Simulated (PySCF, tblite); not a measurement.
# C3HNO: changes of charge, electronic excitations, EPR parameters, part 4 of 4

tblite 0.8.0 and PySCF 2.14.0. Atoms count from 0.

## 36. Single point (C3HNO): TPSS-D3(BJ)/pcseg-1

Geometry: PBE0-D3(BJ)/def2-SVP, that of another charge or spin state.

The job: settings as JSON, then the geometry in Å.

```
{"job": {"kind": "sp", "xc": "TPSS", "basis": "pcseg-1", "d3": "d3bj", "grid": 3}, "charge": 0, "multiplicity": 1}
N      2.286632    -0.635245     0.020975
C      1.218898    -0.147509     0.112511
C     -0.021784     0.445969     0.227907
C     -1.180248    -0.291991     0.003238
O     -2.128940    -0.865202    -0.172726
H     -0.145938     1.509568     0.497199
```

The log of the run:

```text
coarse grid: 28312 points
cycle   1  E = -244.7128805298  dE =  8.470e-01  |g| = 7.371e-01  |ddm| = 3.007e+00
cycle   2  E = -243.8266526873  dE =  8.862e-01  |g| = 2.118e+00  |ddm| = 2.670e+00
cycle   3  E = -244.8096522208  dE = -9.830e-01  |g| = 3.103e-01  |ddm| = 2.130e+00
cycle   4  E = -244.8291499389  dE = -1.950e-02  |g| = 1.463e-01  |ddm| = 3.630e-01
cycle   5  E = -244.8337061241  dE = -4.556e-03  |g| = 4.782e-02  |ddm| = 1.408e-01
cycle   6  E = -244.8340382097  dE = -3.321e-04  |g| = 2.682e-02  |ddm| = 5.804e-02
cycle   7  E = -244.8342295171  dE = -1.913e-04  |g| = 3.510e-03  |ddm| = 3.070e-02
cycle   8  E = -244.8342328993  dE = -3.382e-06  |g| = 9.515e-04  |ddm| = 4.899e-03
final grid: 80152 points
cycle   9  E = -244.8342692384  dE =  5.230e-07  |g| = 1.682e-03  |ddm| = 2.926e-03
cycle  10  E = -244.8342644021  dE =  4.836e-06  |g| = 4.752e-03  |ddm| = 6.298e-03
cycle  11  E = -244.8342697727  dE = -5.371e-06  |g| = 1.021e-03  |ddm| = 4.713e-03
cycle  12  E = -244.8342700113  dE = -2.386e-07  |g| = 6.273e-05  |ddm| = 7.790e-04
cycle  13  E = -244.8342700123  dE = -1.021e-09  |g| = 1.059e-05  |ddm| = 6.576e-05
converged SCF energy = -244.8342700123
```

Run time: 4.5 s. Hardware: 1 thread of Arm Neoverse V1, shared host.

## 37. Single point (C3HNO+ (doublet), N#C[CH]C#[O+]): TPSS-D3(BJ)/pcseg-1

Geometry: PBE0-D3(BJ)/def2-SVP.

The job, as its differences from that of step 36:

```diff
@@ -1,2 +1,2 @@
-{"job": {"kind": "sp", "xc": "TPSS", "basis": "pcseg-1", "d3": "d3bj", "grid": 3}, "charge": 0, "multiplicity": 1}
+{"job": {"kind": "sp", "xc": "TPSS", "basis": "pcseg-1", "d3": "d3bj", "grid": 3}, "charge": 1, "multiplicity": 2}
 N      2.286632    -0.635245     0.020975
```

The log of the run:

```text
final grid: 80152 points
cycle   1  E = -244.4434306958  dE =  3.138e-03  |g| = 2.497e-01  |ddm| = 5.132e-01
cycle   2  E = -244.3287351558  dE =  1.147e-01  |g| = 5.532e-01  |ddm| = 6.734e-01
cycle   3  E = -244.4660815280  dE = -1.373e-01  |g| = 1.456e-01  |ddm| = 5.251e-01
cycle   4  E = -244.4744921700  dE = -8.411e-03  |g| = 5.267e-02  |ddm| = 1.351e-01
cycle   5  E = -244.4755888673  dE = -1.097e-03  |g| = 2.850e-02  |ddm| = 6.018e-02
cycle   6  E = -244.4759370916  dE = -3.482e-04  |g| = 7.898e-03  |ddm| = 2.460e-02
cycle   7  E = -244.4759695994  dE = -3.251e-05  |g| = 2.000e-03  |ddm| = 7.570e-03
cycle   8  E = -244.4759724552  dE = -2.856e-06  |g| = 1.411e-03  |ddm| = 3.804e-03
cycle   9  E = -244.4759743810  dE = -1.926e-06  |g| = 4.968e-04  |ddm| = 2.559e-03
cycle  10  E = -244.4759746388  dE = -2.578e-07  |g| = 1.021e-04  |ddm| = 9.293e-04
cycle  11  E = -244.4759746568  dE = -1.793e-08  |g| = 5.935e-05  |ddm| = 2.839e-04
cycle  12  E = -244.4759746593  dE = -2.509e-09  |g| = 3.146e-05  |ddm| = 9.866e-05
converged SCF energy = -244.4759746593
```

Wall time 7.8 s (1 thread of Arm Neoverse V1, shared host).

## 38. Single point (C3HNO): TPSS-D3(BJ)/pcseg-1 in dichloromethane

Geometry: PBE0-D3(BJ)/def2-SVP.

The job: settings as JSON, then the geometry in Å.

```
{"job": {"kind": "sp", "xc": "TPSS", "basis": "pcseg-1", "d3": "d3bj", "grid": 3, "solvent": "dichloromethane"}, "charge": 0, "multiplicity": 1}
N      2.275668    -0.672530     0.024638
C      1.228991    -0.179642     0.116274
C     -0.043015     0.430419     0.231817
C     -1.166261    -0.247967     0.013156
O     -2.151325    -0.814815    -0.169059
H     -0.140640     1.485106     0.506942
```

The log of the run:

```text
final grid: 80152 points
cycle   1  E = -244.8464228412  dE =  2.124e-03  |g| = 1.237e-01  |ddm| = 2.503e-01
cycle   2  E = -244.8159360719  dE =  3.049e-02  |g| = 3.838e-01  |ddm| = 4.428e-01
cycle   3  E = -244.8500026704  dE = -3.407e-02  |g| = 1.908e-02  |ddm| = 3.174e-01
cycle   4  E = -244.8501016517  dE = -9.898e-05  |g| = 6.346e-03  |ddm| = 2.613e-02
cycle   5  E = -244.8501092747  dE = -7.623e-06  |g| = 3.374e-03  |ddm| = 7.156e-03
cycle   6  E = -244.8501114370  dE = -2.162e-06  |g| = 8.368e-04  |ddm| = 2.543e-03
cycle   7  E = -244.8501115818  dE = -1.448e-07  |g| = 2.414e-04  |ddm| = 7.950e-04
cycle   8  E = -244.8501115952  dE = -1.344e-08  |g| = 2.425e-05  |ddm| = 1.949e-04
cycle   9  E = -244.8501115954  dE = -1.438e-10  |g| = 5.314e-06  |ddm| = 2.474e-05
converged SCF energy = -244.8501115954
```

Wall time 3.1 s (1 thread of Arm Neoverse V1, shared host).

## 39. Single point (C3HNO+ (doublet), N#C[CH]C#[O+]): TPSS-D3(BJ)/pcseg-1 in dichloromethane

Geometry: PBE0-D3(BJ)/def2-SVP.

The job: settings as JSON, then the geometry in Å.

```
{"job": {"kind": "sp", "xc": "TPSS", "basis": "pcseg-1", "d3": "d3bj", "grid": 3, "solvent": "dichloromethane"}, "charge": 1, "multiplicity": 2}
N      2.286632    -0.635245     0.020975
C      1.218898    -0.147509     0.112511
C     -0.021784     0.445969     0.227907
C     -1.180248    -0.291991     0.003238
O     -2.128940    -0.865202    -0.172726
H     -0.145938     1.509568     0.497199
```

The log of the run:

```text
final grid: 80152 points
cycle   1  E = -244.5634216581  dE =  8.741e-03  |g| = 1.529e-01  |ddm| = 2.381e-01
cycle   2  E = -244.4483010253  dE =  1.151e-01  |g| = 5.047e-01  |ddm| = 5.404e-01
cycle   3  E = -244.5749280628  dE = -1.266e-01  |g| = 1.607e-02  |ddm| = 4.109e-01
cycle   4  E = -244.5749618190  dE = -3.376e-05  |g| = 1.562e-02  |ddm| = 2.825e-02
cycle   5  E = -244.5750565474  dE = -9.473e-05  |g| = 5.675e-03  |ddm| = 1.263e-02
cycle   6  E = -244.5750718430  dE = -1.530e-05  |g| = 7.105e-04  |ddm| = 4.711e-03
cycle   7  E = -244.5750720865  dE = -2.435e-07  |g| = 4.037e-04  |ddm| = 9.261e-04
cycle   8  E = -244.5750721876  dE = -1.011e-07  |g| = 1.494e-04  |ddm| = 4.787e-04
cycle   9  E = -244.5750722106  dE = -2.301e-08  |g| = 3.016e-05  |ddm| = 2.563e-04
cycle  10  E = -244.5750722122  dE = -1.612e-09  |g| = 1.381e-05  |ddm| = 7.264e-05
converged SCF energy = -244.5750722122
```

It took 5.6 s on 1 thread of Arm Neoverse V1, shared host.

## 40. Changes of charge: TPSS-D3(BJ)/pcseg-1

This step combines the energies above: geometries from PBE0-D3(BJ)/def2-SVP, zero-point and thermal terms from PBE0-D3(BJ)/def2-SVP.

The job: settings as JSON, then the geometry in Å.

```
{"job": {"kind": "rx", "dirs": [1], "geom": {"xc": "PBE0", "basis": "def2-SVP", "d3": "d3bj", "grid": 1}, "hess": 1, "level": {"xc": "TPSS", "basis": "pcseg-1", "d3": "d3bj", "grid": 3, "solvents": ["dichloromethane"]}}, "charge": 0, "multiplicity": 1}
N      2.275668    -0.672530     0.024638
C      1.228991    -0.179642     0.116274
C     -0.043015     0.430419     0.231817
C     -1.166261    -0.247967     0.013156
O     -2.151325    -0.814815    -0.169059
H     -0.140640     1.485106     0.506942
```

Output (the driver's rows laid out field by field):

```text
ionisation and electron attachment, TPSS-D3(BJ)/pcseg-1 // PBE0-D3(BJ)/def2-SVP

row 1
  change                  oxidation
  charge                  1
  multiplicity            2
  vertical_ev             10.0521
  vertical_s2             0.759
  formula                 C3HNO
  smiles                  N#C[CH]C#[O+]
  kept                    yes
  pieces                  1
  point_group             Cs
  adiabatic_electronic_ev 9.9297
  adiabatic_ev            9.9028
  free_energy_ev          9.8815
  s2                      0.76
  bonds_moved             2 3 1.33 1.392; 1 2 1.415 1.38; 3 4 1.151 1.122; 0 1 1.161 1.177
  spin_on                 2 C 0.494; 0 N 0.434; 4 O 0.152; 1 C -0.098
  charge_moved            0 N 0.268; 2 C 0.246; 4 O 0.22; 3 C 0.125
  vertical_back_ev        9.7497
  relaxation_parent_ev    0.18
  relaxation_ion_ev       0.1224
  reorganisation_ev       0.3024
  solution                solvent dichloromethane, absolute_potential_v 7.436, solvation_parent_kj -24.22, solvation_ion_kj -260.18
```

Run time: 35 s. Hardware: 1 thread of Arm Neoverse V1, shared host.

Energy taken up on oxidation, or given off on reduction (eV; adiabatic with zero-point energy):

| change | product | vertical | adiabatic | free energy | reorganisation | ⟨S²⟩ |
| --- | --- | --- | --- | --- | --- | --- |
| oxidation (multiplicity 2) | N#C[CH]C#[O+] | 10.05 | 9.90 | 9.88 | 0.30 | 0.76 |

On oxidation to multiplicity 2 charge changes most on N0 (+0.27 e), C2 (+0.25 e), O4 (+0.22 e); the spin sits on C2 (0.49), N0 (0.43), O4 (0.15); the bond C2–C3 goes from 1.330 to 1.392 Å; the absolute potential is 7.44 V in dichloromethane.

## 41. Outcome

The summary covers parts 1 to 4.

| quantity | value |
| --- | --- |
| strongest single infrared mode (GFN2-xTB) | 2285 cm⁻¹, 1474 km/mol |
| zero-point energy (GFN2-xTB) | 19.6 kcal/mol |
| point group | Cs |
| rotational constants (main isotopes) | 30.04, 2.78, 2.55 GHz |
| ionisation energy (wB97X-D3(BJ)/ma-def2-TZVP) | vertical 10.30 eV, adiabatic 10.10 eV |
| lowest singlet (PBE0/def2-SVPD) | 3.66 eV (339 nm), f = 0.000 |
| brightest single state of those computed | state 4, 6.72 eV, f = 0.205 |
| ionisation energy (wB97X-D3(BJ)/def2-TZVP) | vertical 10.29 eV, adiabatic 10.09 eV |
| ionisation energy (OPBE/ma-def2-TZVP) | vertical 10.04 eV, adiabatic 9.89 eV |
| ionisation energy (TPSS-D3(BJ)/pcseg-1) | vertical 10.05 eV, adiabatic 9.90 eV |

What this shows: No mode is imaginary among the 12: a minimum at this level. The strongest single mode, at 2285 cm⁻¹, moves mainly C3. Unscaled tight-binding wavenumbers are off by several per cent, some by more. Its intensities can rank the bands wrongly. Over 4 steps the energy fell by 0.058 eV; of the close pairs, C2–C3 changed most, 1.304 to 1.330 Å (PBE0/def2-SVP). At wB97X-D3(BJ)/ma-def2-TZVP, relaxation with the zero-point term after oxidation moves the energy taken up from 10.30 eV (vertical) to 10.10 eV (adiabatic, with zero-point energy). The lowest singlet, at 3.66 eV, is HOMO→LUMO 0.98 and is dark; of the 6 states computed, the strongest absorption comes from state 4 at 6.72 eV.
